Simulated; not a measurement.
Input:

Input:
```yaml
crystal:
  periodic: [false, false, false]
  atoms:
    - {symbol: Si, position_ang: [0.00013137, 0.09379286, -0.00506959]}
    - {symbol: H, position_ang: [-1.28673356, -0.65435788, 0.04272540]}
    - {symbol: H, position_ang: [1.28489441, -0.65874222, 0.02824883]}
basis:
  gaussian:
    orbitals: STO-3G
hamiltonian:
  xc: {name: PBE0}
total_charge: 1
magnetization: {spin_polarized: true, initial_magnetization: 1}
```

Q: Which total energy does the run end on?

A: -286.85320 Eh (PBE0/STO-3G). The basis has 11 functions.
